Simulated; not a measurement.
The input, for the program:

```yaml
crystal:
  periodic: [false, false, false]
  atoms:
    - {symbol: B, position_ang: [0.084376, 0.005225, 0.058694]}
    - {symbol: Si, position_ang: [-0.080498, 0.013599, -1.810651]}
    - {symbol: Cl, position_ang: [-0.003878, -0.018825, 1.751957]}
basis:
  gaussian: {orbitals: cc-pVDZ}
magnetization: {spin_polarized: false, initial_magnetization: 2}
correlation: {method: ccsdt_q, electrons: outside_noble_gas}
```

```sh
$ dft run in.yaml --threads 1 --pin off --events-out ev --progress --plain --max-ram 2393MiB
```

Output:

```
927 factors; integrals over basis functions are off by at most 2.0e-7 eV
mean field evaluation 1: about -21035.3763 eV, gradient 1.0e1 eV
mean field evaluation 2: about -21035.4096 eV, gradient 1.1e1 eV
mean field evaluation 4: about -21036.1100 eV, gradient 2.1e0 eV
mean field evaluation 8: about -21036.1439 eV, gradient 2.5e-1 eV
mean field evaluation 16: about -21036.1451 eV, gradient 2.1e-6 eV
mean field evaluation 32: about -21033.8795 eV, gradient 1.4e0 eV
mean field evaluation 64: about -21033.0428 eV, gradient 3.7e-2 eV
mean field evaluation 96: about -21033.8863 eV, gradient 3.3e-1 eV
mean field -21036.14510289 eV, -773.0640737198 hartree, gradient 2.1e-6 eV, S^2 2.000000; 3 other end points of the search recorded, 0 dependent functions left out
mean field evaluation 128: about -21036.2361 eV, gradient 6.9e-1 eV
determinant -21036.14510289 eV, -773.0640737198 hartree, with singles and doubles -21044.30632612 eV, -773.3639931417 hartree
determinant -21033.89540023 eV, -772.9813986720 hartree, with singles and doubles -21042.30331967 eV, -773.2903840125 hartree
determinant -21033.04285118 eV, -772.9500680722 hartree, with singles and doubles -21041.03264971 eV, -773.2436877526 hartree
determinant -21032.96186382 eV, -772.9470918417 hartree, with singles and doubles -21040.96987832 eV, -773.2413809465 hartree
11 core orbitals not correlated: weight in the atoms' cores, before any rotation towards them, 1.000 or more for the frozen orbitals, at most 0.000 for the correlated occupied ones
reference -21036.14510289 eV, -773.0640737198 hartree; 8, 6 occupied and 31, 33 virtual orbitals, 927 factors
second order -7.19129846 eV of doubles, -0.05481042 eV of singles
cycle   1  -7.86515477 eV  change   -6.2e-1 eV  update   9.7e-2
cycle   2  -8.27927668 eV  change   -4.1e-1 eV  update   4.5e-2
cycle   3  -8.51596861 eV  change   -2.4e-1 eV  update   2.7e-2
cycle   4  -8.49591285 eV  change    2.0e-2 eV  update   8.4e-3
cycle   5  -8.49515923 eV  change    7.5e-4 eV  update   5.0e-3
cycle   6  -8.50033182 eV  change   -5.2e-3 eV  update   2.1e-3
cycle   7  -8.50067224 eV  change   -3.4e-4 eV  update   1.3e-3
cycle   8  -8.50015588 eV  change    5.2e-4 eV  update   8.4e-4
cycle   9  -8.50047670 eV  change   -3.2e-4 eV  update   5.9e-4
cycle  10  -8.50041935 eV  change    5.7e-5 eV  update   3.4e-4
cycle  11  -8.50039543 eV  change    2.4e-5 eV  update   1.8e-4
cycle  12  -8.50046022 eV  change   -6.5e-5 eV  update   9.2e-5
cycle  13  -8.50044887 eV  change    1.1e-5 eV  update   3.7e-5
cycle  14  -8.50045645 eV  change   -7.6e-6 eV  update   2.0e-5
cycle  15  -8.50047705 eV  change   -2.1e-5 eV  update   1.0e-5
cycle  16  -8.50048323 eV  change   -6.2e-6 eV  update   5.6e-6
cycle  17  -8.50048676 eV  change   -3.5e-6 eV  update   3.0e-6
cycle  18  -8.50048741 eV  change   -6.6e-7 eV  update   1.7e-6
perturbative correction -0.02076185 eV, -0.0007629838 hartree
Total energy: -21044.66635215 eV, -773.3772238542 hartree
```

For the same geometry and basis UCCSDT(Q) lies 2.4 meV lower.

Ran on 1 thread of Arm Neoverse V1, shared host: 52 s wall, 0.72 GiB peak host memory.
